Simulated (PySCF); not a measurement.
**How the method moves the bond dissociation enthalpies of ethyl fluoride**

Structure: `CCF` (C2H5F). Atom numbers as in the mapped SMILES `[CH3:1][CH2:2][F:3]`.

All levels share the PBE0-D3(BJ)/def2-SVP structures and the PBE0-D3(BJ)/def2-SVP thermal terms; only the single-point energies (PySCF) change. Values are bond dissociation enthalpies (298 K, kJ/mol).

```jsonl
{"level": "r2SCAN-D3(BJ)/def2-TZVP (grid 3)", "C1–C2": "354", "C2–H": "387", "C2–F3": "452", "abs. error": "19.9", "time": "56 s"}
{"level": "TPSS-D3(BJ)/def2-TZVP (grid 3)", "C1–C2": "359", "C2–H": "400", "C2–F3": "462", "abs. error": "10.1", "time": "57 s"}
{"level": "TPSSh-D3(BJ)/def2-TZVP (grid 3)", "C1–C2": "360", "C2–H": "402", "C2–F3": "453", "abs. error": "18.7", "time": "50 s"}
{"level": "BLYP-D3(BJ)/def2-TZVP", "C1–C2": "361", "C2–H": "394", "C2–F3": "466", "abs. error": "5.3", "time": "27 s"}
{"level": "OPBE/def2-TZVP", "C1–C2": "368", "C2–H": "390", "C2–F3": "467", "abs. error": "4.9", "time": "27 s"}
{"level": "LC-ωPBE/def2-TZVP", "C1–C2": "370", "C2–H": "391", "C2–F3": "465", "abs. error": "6.7", "time": "31 s"}
{"level": "HSE06/def2-TZVP", "C1–C2": "372", "C2–H": "391", "C2–F3": "455", "abs. error": "17.2", "time": "36 s"}
{"level": "CAM-B3LYP-D3(BJ)/def2-TZVP", "C1–C2": "374", "C2–H": "403", "C2–F3": "468", "abs. error": "3.9", "time": "21 s"}
{"level": "BP86-D3(BJ)/def2-TZVP", "C1–C2": "375", "C2–H": "402", "C2–F3": "479", "abs. error": "7.6", "time": "27 s"}
{"level": "PBE0-D3(BJ)/pcseg-2", "C1–C2": "378", "C2–H": "394", "C2–F3": "460", "abs. error": "12.0", "time": "24 s"}
{"level": "PBE0-D3(BJ)/def2-TZVPD", "C1–C2": "378", "C2–H": "393", "C2–F3": "459", "abs. error": "12.5", "time": "26 s"}
{"level": "PBE0-D3(BJ)/def2-TZVPP", "C1–C2": "379", "C2–H": "394", "C2–F3": "459", "abs. error": "12.9", "time": "27 s"}
{"level": "PBE0-D3(BJ)/def2-TZVP", "C1–C2": "379", "C2–H": "393", "C2–F3": "459", "abs. error": "13.0", "time": "–"}
{"level": "PBE-D3(BJ)/def2-TZVP", "C1–C2": "382", "C2–H": "391", "C2–F3": "485", "abs. error": "12.7", "time": "27 s"}
{"level": "B97-2/def2-TZVP", "C1–C2": "382", "C2–H": "397", "C2–F3": "466", "abs. error": "5.4", "time": "18 s"}
{"level": "PBE0-D3(BJ)/pcseg-1", "C1–C2": "384", "C2–H": "395", "C2–F3": "453", "abs. error": "18.5", "time": "8.6 s"}
{"level": "M06/def2-TZVP (grid 3)", "C1–C2": "385", "C2–H": "403", "C2–F3": "470", "abs. error": "2.0", "time": "49 s"}
{"level": "M06-2X/def2-TZVP (grid 3)", "C1–C2": "389", "C2–H": "407", "C2–F3": "474", "abs. error": "2.0", "time": "52 s"}
{"level": "PBE0-D3(BJ)/6-31G*", "C1–C2": "394", "C2–H": "396", "C2–F3": "464", "abs. error": "7.7", "time": "7.2 s"}
{"level": "PBE0-D3(BJ)/6-31G", "C1–C2": "394", "C2–H": "399", "C2–F3": "410", "abs. error": "62.2", "time": "5.9 s"}
{"level": "LDA/def2-TZVP", "C1–C2": "452", "C2–H": "434", "C2–F3": "584", "abs. error": "111.8", "time": "22 s"}
{"level": "ATcT 1.112", "C1–C2": "n/a", "C2–H": "n/a", "C2–F3": "472", "abs. error": "", "time": ""}
```

Times are wall times for all single points of a level on 1 thread of Arm Neoverse N1, a shared host; the dash marks the run that also made the structures. BLYP, BP86, HSE06, LC-ωPBE, LDA, OPBE, PBE, TPSS, r2SCAN ran on a slower path of this set-up, which computes the density-fitting integrals anew in every SCF cycle while the other levels store them. So the times needn't show the usual order of cost, and those levels read slower than they are.

The widest spread is that of C2–F3: 174 kJ/mol, from 410 to 584.
